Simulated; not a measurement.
# The pair HO···CH₃F, charge −1: a pair, distance and angle

Aim: map the energy of the pair HO···CH₃F, charge −1 over two coordinates, and find its wells, ridges and stiffness.

Program: an electronic-structure code. Level of theory: RKS CAM-B3LYP-D4/def2-SVPD. These are calculated values, not measurements.

## 1. The system as given

7 atoms, charge -1, spin multiplicity 1.

Atoms are counted from 1 here; the program's logs count them from 0.

Bond lengths: O1–H2 0.975 Å, C3–F4 1.432 Å, C3–H5 1.111 Å, C3–H6 1.111 Å, C3–H7 1.143 Å. Angles: F4–C3–H5 106.8°, F4–C3–H6 106.6°, F4–C3–H7 111.9°, H5–C3–H6 109.2°, H5–C3–H7 110.9°, H6–C3–H7 111.1°.

Geometry (Å):

```xyz
7
CH4FO
O     0.1220    0.0067   -1.9993
H     0.6122   -0.6007   -2.5833
C    -0.1976    0.1151    0.8629
F     0.9325    0.1720    1.7404
H    -0.7748    1.0513    1.0202
H    -0.8110   -0.7520    1.1900
H     0.1169    0.0076   -0.2309
```

This geometry comes from a loose relaxation at PBE in a small basis, which is not shown.

## 2. Relaxing the molecule

The input, input.yaml:

```yaml
crystal:
  periodic: [false, false, false]
  atoms:
    - { symbol: O, position_ang: [0.121988, 0.006701, -1.999286] }
    - { symbol: H, position_ang: [0.612225, -0.60065, -2.58327] }
    - { symbol: C, position_ang: [-0.197587, 0.115063, 0.862948] }
    - { symbol: F, position_ang: [0.932512, 0.17198, 1.74041] }
    - { symbol: H, position_ang: [-0.774819, 1.051321, 1.020168] }
    - { symbol: H, position_ang: [-0.811015, -0.752048, 1.190028] }
    - { symbol: H, position_ang: [0.116897, 0.007632, -0.230897] }
total_charge: -1
basis:
  gaussian: { orbitals: def2-SVPD }
hamiltonian:
  xc: { name: CAM-B3LYP }
  dispersion: d4
output:
  forces: true
relax:
  f_tol: 0.003
  max_steps: 120
```

Command:

```sh
$ dft run input.yaml --threads 1 --pin off --max-ram 2560MiB --backend cpu --events-out ev --progress --plain --runs-dir out
```

Log (excerpt; [...] marks lines left out):

```text
Warning: RAYON_NUM_THREADS=1 ignored (pool sized by the plan → 1); use --threads N
[...]
Functional definition: CAM-B3LYP
[...]
795 factors; their error is unknown
382 factors; integrals over basis functions are off by at most 5.3e-7 eV
[...]
mean field -5859.81556829 eV, -215.3442502091 hartree, gradient 4.4e-5 eV, S^2 0.000000; 0 other end points of the search recorded, 0 dependent functions left out
[...]
reference -5859.81569212 eV, -215.3442547597 hartree; 14, 14 occupied and 84, 84 virtual orbitals, 795 factors
relax step   1: F+E_penalty+E_count = -5859.86763909 eV  Δ(F+E_penalty+E_count) = +0.000e0 eV  max|allowed force component| = 4.305e-1 eV/Å  Δτ_max = 0.0000 Å  (27 SCF iters, accepted)
[...]
relax step   5: F+E_penalty+E_count = -5859.89058784 eV  Δ(F+E_penalty+E_count) = +2.006e-3 eV  max|allowed force component| = 7.691e-1 eV/Å  Δτ_max = 0.0946 Å  (33 SCF iters, rejected (line search))
[...]
relax step   9: F+E_penalty+E_count = -5859.90094145 eV  Δ(F+E_penalty+E_count) = -3.541e-4 eV  max|allowed force component| = 2.627e-2 eV/Å  Δτ_max = 0.0158 Å  (33 SCF iters, accepted)
[...]
relax step  13: F+E_penalty+E_count = -5859.90126778 eV  Δ(F+E_penalty+E_count) = -1.350e-4 eV  max|allowed force component| = 3.063e-3 eV/Å  Δτ_max = 0.0139 Å  (33 SCF iters, accepted)
[...]
relax step  15: F+E_penalty+E_count = -5859.90127895 eV  Δ(F+E_penalty+E_count) = -4.252e-6 eV  max|allowed force component| = 3.013e-3 eV/Å  Δτ_max = 0.0040 Å  (34 SCF iters, accepted)
[...]
relax step  16: F+E_penalty+E_count = -5859.90127967 eV  Δ(F+E_penalty+E_count) = -7.201e-7 eV  max|allowed force component| = 6.819e-4 eV/Å  Δτ_max = 0.0012 Å  (26 SCF iters, accepted)
795 factors; their error is unknown
382 factors; integrals over basis functions are off by at most 5.8e-7 eV
[...]
mean field -5859.84982533 eV, -215.3455091319 hartree, gradient 1.1e-5 eV, S^2 0.000000; 1 other end points of the search recorded, 0 dependent functions left out
[...]
reference -5859.84994739 eV, -215.3455136177 hartree; 14, 14 occupied and 84, 84 virtual orbitals, 795 factors
Total energy: -5859.90140174 eV, -215.3474045300 hartree
Atom 0 at     0.179793    -0.259593    -1.935690 Å, force     0.000077    -0.000072    -0.000467 eV/Å
Atom 1 at     0.470452    -0.390252    -2.843257 Å, force    -0.000122     0.000063     0.000444 eV/Å
Atom 2 at    -0.171828     0.124204     0.897834 Å, force     0.000325    -0.000027    -0.000274 eV/Å
Atom 3 at     0.824281     0.211851     1.897835 Å, force    -0.000119    -0.000010    -0.000291 eV/Å
Atom 4 at    -0.746095     1.061124     0.931724 Å, force    -0.000004     0.000140    -0.000050 eV/Å
Atom 5 at    -0.822290    -0.721300     1.163861 Å, force    -0.000070    -0.000191    -0.000044 eV/Å
Atom 6 at     0.265888    -0.026035    -0.112207 Å, force    -0.000086     0.000096     0.000682 eV/Å
Dipole moment:    -0.108150     0.170079     1.271587 e Å
```

Wall time 47 s (1 thread of Arm Neoverse V1, shared host); peak memory 0.17 GiB.

Step by step: (the energy doesn't fall at every step)

```csv
step,energy from step 1 (eV),largest force component (eV/Å)
1,0.0000,0.4305
2,-0.0150,0.2258
3,-0.0217,0.1693
4,-0.0250,0.4363
5,-0.0229,0.7691
6,-0.0300,0.0932
7,-0.0329,0.0166
8,-0.0203,0.8157
9,-0.0333,0.0263
10,-0.0335,0.0235
11,-0.0335,0.0174
12,-0.0309,0.4829
13,-0.0336,0.0031
14,-0.0336,0.0104
15,-0.0336,0.0030
16,-0.0336,0.0007
```

Bonds that changed most:

```csv
bond,before (Å),after (Å),change (Å)
C3–H7,1.143,1.111,-0.032
C3–F4,1.432,1.414,-0.018
O1–H2,0.975,0.962,-0.013
C3–H6,1.111,1.099,-0.012
C3–H5,1.111,1.099,-0.012
```

## 3. Reference: CH3F by itself

The input, input.yaml:

```yaml
crystal:
  periodic: [false, false, false]
  atoms:
    - { symbol: C, position_ang: [-0.171828, 0.124204, 0.897834] }
    - { symbol: F, position_ang: [0.824281, 0.211851, 1.897835] }
    - { symbol: H, position_ang: [-0.746095, 1.061124, 0.931724] }
    - { symbol: H, position_ang: [-0.82229, -0.7213, 1.163861] }
    - { symbol: H, position_ang: [0.265888, -0.026035, -0.112207] }
basis:
  gaussian: { orbitals: def2-SVPD }
hamiltonian:
  xc: { name: CAM-B3LYP }
  dispersion: d4
output:
  forces: true
```

Command:

```sh
$ dft run input.yaml --threads 1 --pin off --max-ram 2560MiB --backend cpu --events-out ev --progress --plain --runs-dir out
```

Log (excerpt; [...] marks lines left out):

```text
Warning: RAYON_NUM_THREADS=1 ignored (pool sized by the plan → 1); use --threads N
[...]
Functional definition: CAM-B3LYP
[...]
546 factors; their error is unknown
235 factors; integrals over basis functions are off by at most 2.1e-5 eV
[...]
mean field -3798.59964978 eV, -139.5959623461 hartree, gradient 2.5e-5 eV, S^2 0.000000; 0 other end points of the search recorded, 0 dependent functions left out
[...]
reference -3798.59973840 eV, -139.5959656029 hartree; 9, 9 occupied and 58, 58 virtual orbitals, 546 factors
Total energy: -3798.62202069 eV, -139.5967844618 hartree
Atom 0 at    -0.171828     0.124204     0.897834 Å, force     0.306628     0.060379     0.563764 eV/Å
Atom 1 at     0.824281     0.211851     1.897835 Å, force    -0.515815    -0.104015    -0.968248 eV/Å
Atom 2 at    -0.746095     1.061124     0.931724 Å, force     0.045732    -0.059659    -0.075283 eV/Å
Atom 3 at    -0.822290    -0.721300     1.163861 Å, force     0.049739     0.034337    -0.087628 eV/Å
Atom 4 at     0.265888    -0.026035    -0.112207 Å, force     0.113716     0.068958     0.567395 eV/Å
Dipole moment:    -0.304655    -0.026471    -0.303279 e Å
```

Wall time 1.1 s (1 thread of Arm Neoverse V1, shared host); peak memory 0.1 GiB.

## 4. Reference: HO− by itself

The input, input.yaml:

```yaml
crystal:
  periodic: [false, false, false]
  atoms:
    - { symbol: O, position_ang: [0.179793, -0.259593, -1.93569] }
    - { symbol: H, position_ang: [0.470452, -0.390252, -2.843257] }
total_charge: -1
basis:
  gaussian: { orbitals: def2-SVPD }
hamiltonian:
  xc: { name: CAM-B3LYP }
  dispersion: d4
output:
  forces: true
```

Command:

```sh
$ dft run input.yaml --threads 1 --pin off --max-ram 2560MiB --backend cpu --events-out ev --progress --plain --runs-dir out
```

Log (excerpt; [...] marks lines left out):

```text
Warning: RAYON_NUM_THREADS=1 ignored (pool sized by the plan → 1); use --threads N
[...]
Functional definition: CAM-B3LYP
[...]
249 factors; their error is unknown
103 factors; integrals over basis functions are off by at most 9.0e-5 eV
[...]
mean field -2060.60255493 eV, -75.7257471670 hartree, gradient 2.1e-5 eV, S^2 0.000000; 0 other end points of the search recorded, 0 dependent functions left out
[...]
reference -2060.60262519 eV, -75.7257497490 hartree; 5, 5 occupied and 26, 26 virtual orbitals, 249 factors
Total energy: -2060.60614394 eV, -75.7258790607 hartree
Atom 0 at     0.179793    -0.259593    -1.935690 Å, force    -0.046575     0.020937     0.145428 eV/Å
Atom 1 at     0.470452    -0.390252    -2.843257 Å, force     0.046575    -0.020937    -0.145428 eV/Å
Dipole moment:     0.093172    -0.041883    -0.290923 e Å
```

It took 0.28 s on 1 thread of Arm Neoverse V1, shared host; peak memory 0.067 GiB.

## 5. Plan of the scan

The axes are (1) distance H7···O1: 15 values from 1.546 to 2.946 Å; (2) turn of O1, H2 about H7: 15 values from −60.0 °.

Nothing else is relaxed (both partners rigid). Energies count from the ion and the molecule far apart, frozen as in the relaxed pair, each in its own basis (no counterpoise correction). Points are written as (first, second).

Below, 3 of the grid's runs; all are launched alike.

## 6. Grid point (1.877 Å, 0.0°)

The input, input.yaml:

```yaml
crystal:
  periodic: [false, false, false]
  atoms:
    - { symbol: O, position_ang: [0.17808, -0.264238, -1.971959] }
    - { symbol: H, position_ang: [0.46874, -0.394897, -2.879526] }
    - { symbol: C, position_ang: [-0.171828, 0.124204, 0.897834] }
    - { symbol: F, position_ang: [0.824281, 0.211851, 1.897835] }
    - { symbol: H, position_ang: [-0.746095, 1.061124, 0.931724] }
    - { symbol: H, position_ang: [-0.82229, -0.7213, 1.163861] }
    - { symbol: H, position_ang: [0.265888, -0.026035, -0.112207] }
total_charge: -1
basis:
  gaussian: { orbitals: def2-SVPD }
hamiltonian:
  xc: { name: CAM-B3LYP }
  dispersion: d4
output:
  forces: true
```

Command:

```sh
$ dft run input.yaml --threads 1 --pin off --max-ram 2560MiB --backend cpu --events-out ev --progress --plain --runs-dir out
```

Log (excerpt; [...] marks lines left out):

```text
Warning: RAYON_NUM_THREADS=1 ignored (pool sized by the plan → 1); use --threads N
[...]
Functional definition: CAM-B3LYP
[...]
795 factors; their error is unknown
335 factors; integrals over basis functions are off by at most 3.4e-5 eV
[...]
mean field -5859.84900892 eV, -215.3454791296 hartree, gradient 3.1e-5 eV, S^2 0.000000; 0 other end points of the search recorded, 0 dependent functions left out
[...]
reference -5859.84913079 eV, -215.3454836081 hartree; 14, 14 occupied and 84, 84 virtual orbitals, 795 factors
Total energy: -5859.90020625 eV, -215.3473605965 hartree
Atom 0 at     0.178080    -0.264238    -1.971959 Å, force    -0.003108     0.008147     0.061723 eV/Å
Atom 1 at     0.468740    -0.394897    -2.879526 Å, force    -0.000772     0.000244     0.001617 eV/Å
Atom 2 at    -0.171828     0.124204     0.897834 Å, force     0.013192    -0.004283    -0.028865 eV/Å
Atom 3 at     0.824281     0.211851     1.897835 Å, force    -0.014174    -0.003176    -0.029118 eV/Å
Atom 4 at    -0.746095     1.061124     0.931724 Å, force     0.003731    -0.003635    -0.004540 eV/Å
Atom 5 at    -0.822290    -0.721300     1.163861 Å, force     0.003932     0.001982    -0.005315 eV/Å
Atom 6 at     0.265888    -0.026035    -0.112207 Å, force    -0.002801     0.000720     0.004499 eV/Å
Dipole moment:    -0.109646     0.174685     1.306487 e Å
```

Run time: 2.6 s. Hardware: 1 thread of Arm Neoverse V1, shared host; peak memory 0.16 GiB.

Energy on the map's scale: −64.8 kJ/mol.

## 7. Point (1.638 Å, 34.3°)

Changes to input.yaml since step 6:

```diff
@@ -3,4 +3,4 @@
   atoms:
-    - { symbol: O, position_ang: [0.17808, -0.264238, -1.971959] }
-    - { symbol: H, position_ang: [0.46874, -0.394897, -2.879526] }
+    - { symbol: O, position_ang: [1.123552, -0.242242, -1.49087] }
+    - { symbol: H, position_ang: [1.879756, -0.350852, -2.075329] }
     - { symbol: C, position_ang: [-0.171828, 0.124204, 0.897834] }
```

Command:

```sh
$ dft run input.yaml --threads 1 --pin off --max-ram 2560MiB --backend cpu --events-out ev --progress --plain --runs-dir out
```

Log (excerpt; [...] marks lines left out):

```text
Warning: RAYON_NUM_THREADS=1 ignored (pool sized by the plan → 1); use --threads N
[...]
Functional definition: CAM-B3LYP
[...]
795 factors; their error is unknown
335 factors; integrals over basis functions are off by at most 2.4e-5 eV
[...]
mean field -5859.74157280 eV, -215.3415309250 hartree, gradient 3.4e-5 eV, S^2 0.000000; 0 other end points of the search recorded, 0 dependent functions left out
[...]
reference -5859.74169505 eV, -215.3415354176 hartree; 14, 14 occupied and 84, 84 virtual orbitals, 795 factors
Total energy: -5859.79581313 eV, -215.3435242202 hartree
Atom 0 at     1.123552    -0.242242    -1.490870 Å, force     0.130227    -0.068388    -0.482482 eV/Å
Atom 1 at     1.879756    -0.350852    -2.075329 Å, force    -0.021252    -0.000062    -0.007523 eV/Å
Atom 2 at    -0.171828     0.124204     0.897834 Å, force    -0.391988     0.055569     0.297162 eV/Å
Atom 3 at     0.824281     0.211851     1.897835 Å, force    -0.114260    -0.018018    -0.176043 eV/Å
Atom 4 at    -0.746095     1.061124     0.931724 Å, force    -0.065901     0.068779     0.120707 eV/Å
Atom 5 at    -0.822290    -0.721300     1.163861 Å, force    -0.070116    -0.029885     0.133437 eV/Å
Atom 6 at     0.265888    -0.026035    -0.112207 Å, force     0.533289    -0.007995     0.114743 eV/Å
Dipole moment:    -0.437421     0.155091     1.047742 e Å
```

Wall time 2.5 s (1 thread of Arm Neoverse V1, shared host); peak memory 0.16 GiB.

Energy on the map's scale: −54.8 kJ/mol.

## 8. The run at (2.300 Å, −51.4°)

Changes to input.yaml since step 7:

```diff
@@ -3,4 +3,4 @@
   atoms:
-    - { symbol: O, position_ang: [1.123552, -0.242242, -1.49087] }
-    - { symbol: H, position_ang: [1.879756, -0.350852, -2.075329] }
+    - { symbol: O, position_ang: [-1.595845, -0.121373, -1.459375] }
+    - { symbol: H, position_ang: [-2.130807, -0.201977, -2.254705] }
     - { symbol: C, position_ang: [-0.171828, 0.124204, 0.897834] }
```

Command:

```sh
$ dft run input.yaml --threads 1 --pin off --max-ram 2560MiB --backend cpu --events-out ev --progress --plain --runs-dir out
```

Log (excerpt; [...] marks lines left out):

```text
Warning: RAYON_NUM_THREADS=1 ignored (pool sized by the plan → 1); use --threads N
[...]
Functional definition: CAM-B3LYP
[...]
795 factors; their error is unknown
335 factors; integrals over basis functions are off by at most 2.0e-5 eV
[...]
mean field -5859.81952665 eV, -215.3443956761 hartree, gradient 2.5e-5 eV, S^2 0.000000; 0 other end points of the search recorded, 0 dependent functions left out
[...]
reference -5859.81964803 eV, -215.3444001366 hartree; 14, 14 occupied and 84, 84 virtual orbitals, 795 factors
Total energy: -5859.87226061 eV, -215.3463336133 hartree
Atom 0 at    -1.595845    -0.121373    -1.459375 Å, force     0.084264     0.004387     0.061461 eV/Å
Atom 1 at    -2.130807    -0.201977    -2.254705 Å, force    -0.024636     0.001555     0.003969 eV/Å
Atom 2 at    -0.171828     0.124204     0.897834 Å, force    -0.236788    -0.022822    -0.254120 eV/Å
Atom 3 at     0.824281     0.211851     1.897835 Å, force     0.274634    -0.008944     0.021867 eV/Å
Atom 4 at    -0.746095     1.061124     0.931724 Å, force     0.065647    -0.172801    -0.180875 eV/Å
Atom 5 at    -0.822290    -0.721300     1.163861 Å, force     0.077878     0.114589    -0.218239 eV/Å
Atom 6 at     0.265888    -0.026035    -0.112207 Å, force    -0.240999     0.084037     0.565937 eV/Å
Dipole moment:     0.657164     0.116973     1.115980 e Å
```

Wall time 2.6 s (1 thread of Arm Neoverse V1, shared host); peak memory 0.16 GiB.

Energy on the map's scale: −62.1 kJ/mol.

## 9. Energy over the grid

225 points were computed. Energies in kJ/mol, from the ion and the molecule far apart, frozen as in the relaxed pair, each in its own basis (no counterpoise correction):

```csv
"turn of O1, H2 about H7 (°) ↓, distance H7···O1 (Å) →",1.546,1.581,1.638,1.708,1.788,1.877,1.973,2.076,2.185,2.300,2.420,2.545,2.674,2.808,2.946
60.0,−25.4,−29.4,−34.4,−38.6,−41.3,−42.5,−42.2,−40.7,−38.4,−35.5,−32.3,−29.0,−25.7,−22.6,−19.8
51.4,−35.5,−38.9,−43.1,−46.5,−48.4,−48.8,−47.9,−45.9,−43.2,−39.9,−36.5,−33.0,−29.6,−26.3,−23.3
42.9,−43.1,−46.1,−49.8,−52.5,−53.9,−53.8,−52.5,−50.1,−47.1,−43.6,−40.0,−36.4,−32.8,−29.4,−26.3
34.3,−48.7,−51.5,−54.8,−57.1,−58.2,−57.8,−56.2,−53.6,−50.4,−46.8,−43.0,−39.2,−35.6,−32.1,−28.9
25.7,−52.3,−55.0,−58.2,−60.5,−61.3,−60.8,−59.1,−56.4,−53.1,−49.3,−45.5,−41.6,−37.9,−34.4,−31.1
17.1,−54.2,−56.9,−60.2,−62.5,−63.4,−63.0,−61.3,−58.6,−55.2,−51.5,−47.6,−43.7,−39.9,−36.3,−33.0
8.6,−54.3,−57.2,−60.7,−63.3,−64.5,−64.3,−62.8,−60.2,−56.9,−53.2,−49.3,−45.4,−41.6,−38.0,−34.6
0.0,−52.6,−55.9,−59.9,−63.0,−64.7,−64.8,−63.6,−61.3,−58.3,−54.7,−50.8,−46.9,−43.1,−39.5,−36.1
−8.6,−49.2,−53.0,−57.7,−61.6,−63.9,−64.7,−64.0,−62.1,−59.3,−55.9,−52.2,−48.4,−44.6,−41.0,−37.5
−17.1,−43.7,−48.3,−54.1,−59.0,−62.3,−63.9,−63.9,−62.5,−60.1,−57.1,−53.6,−49.9,−46.1,−42.5,−39.0
−25.7,−35.9,−41.4,−48.7,−55.1,−59.8,−62.5,−63.4,−62.8,−60.9,−58.2,−55.0,−51.4,−47.8,−44.2,−40.7
−34.3,−24.6,−31.5,−40.8,−49.2,−55.8,−60.2,−62.4,−62.8,−61.7,−59.5,−56.6,−53.3,−49.7,−46.2,−42.7
−42.9,−8.1,−16.9,−29.0,−40.3,−49.6,−56.4,−60.5,−62.3,−62.3,−60.9,−58.5,−55.5,−52.1,−48.5,−45.0
−51.4,16.9,5.4,−10.5,−26.0,−39.2,−49.4,−56.5,−60.6,−62.3,−62.1,−60.5,−58.0,−54.9,−51.4,−47.9
−60.0,56.2,41.2,19.9,−1.5,−20.5,−36.1,−47.7,−55.6,−60.3,−62.2,−62.1,−60.5,−57.9,−54.8,−51.3
```

The largest force on an atom (eV/Å) at each point:

```tsv
turn of O1, H2 about H7 (°) ↓, distance H7···O1 (Å) →	1.546	1.581	1.638	1.708	1.788	1.877	1.973	2.076	2.185	2.300	2.420	2.545	2.674	2.808	2.946
60.0	1.31	1.10	0.81	0.77	0.78	0.77	0.75	0.78	0.82	0.85	0.88	0.91	0.93	0.95	0.97
51.4	1.13	0.93	0.71	0.72	0.71	0.70	0.68	0.68	0.72	0.75	0.78	0.81	0.84	0.86	0.89
42.9	1.00	0.82	0.64	0.64	0.63	0.62	0.60	0.58	0.62	0.66	0.70	0.73	0.76	0.79	0.81
34.3	0.93	0.75	0.55	0.54	0.53	0.51	0.49	0.49	0.54	0.58	0.62	0.66	0.69	0.72	0.75
25.7	0.89	0.71	0.47	0.42	0.41	0.39	0.38	0.41	0.46	0.51	0.55	0.59	0.63	0.66	0.69
17.1	0.90	0.72	0.47	0.29	0.28	0.27	0.27	0.33	0.39	0.44	0.48	0.53	0.57	0.60	0.64
8.6	0.95	0.76	0.51	0.27	0.14	0.13	0.21	0.29	0.34	0.37	0.42	0.47	0.51	0.55	0.59
0.0	1.04	0.84	0.58	0.32	0.11	0.06	0.19	0.27	0.32	0.35	0.36	0.41	0.46	0.50	0.54
−8.6	1.18	0.97	0.69	0.41	0.18	0.14	0.15	0.24	0.30	0.34	0.35	0.36	0.41	0.45	0.49
−17.1	1.38	1.15	0.84	0.54	0.28	0.27	0.27	0.27	0.28	0.32	0.34	0.34	0.36	0.40	0.45
−25.7	1.67	1.42	1.07	0.72	0.43	0.40	0.39	0.38	0.38	0.38	0.39	0.40	0.42	0.43	0.45
−34.3	2.07	1.79	1.39	0.99	0.63	0.54	0.51	0.49	0.48	0.47	0.47	0.47	0.47	0.48	0.49
−42.9	2.66	2.33	1.86	1.38	0.95	0.67	0.63	0.59	0.57	0.55	0.54	0.53	0.53	0.53	0.53
−51.4	3.52	3.13	2.56	1.98	1.43	0.96	0.74	0.69	0.65	0.62	0.60	0.58	0.57	0.57	0.56
−60.0	4.80	4.33	3.64	2.91	2.21	1.59	1.06	0.78	0.72	0.68	0.65	0.62	0.61	0.60	0.59
```

## 10. Summary of results

| quantity | value |
| --- | --- |
| lowest point | (1.877 Å, 0.0°), −64.8 kJ/mol |
| highest computed point | (1.546 Å, −60.0°), 121.1 kJ/mol above the lowest |
| largest force on an atom (eV/Å) | 0.06 at (1.877 Å, 0.0°) to 4.80 at (1.546 Å, −60.0°); 0.06 at the lowest point |
| time for the whole task | 11 min on 1 thread, shared host |

The lowest computed point is at (1.877 Å, 0.0°), −64.8 kJ/mol from the ion and the molecule far apart, frozen as in the relaxed pair, each in its own basis (no counterpoise correction). The grid is coarse, so the true minimum lies between grid points and may sit elsewhere than the lowest one. No other kind of well shows on this grid. The highest computed point, (1.546 Å, −60.0°), lies 121.1 kJ/mol above the lowest. Round the minimum the valley is somewhat tilted: raising distance H7···O1 shifts the best value of turn of O1, H2 about H7 downwards (coupling k₁₂/√(k₁₁k₂₂) about 0.5). Without a counterpoise correction the wells come out somewhat too deep.
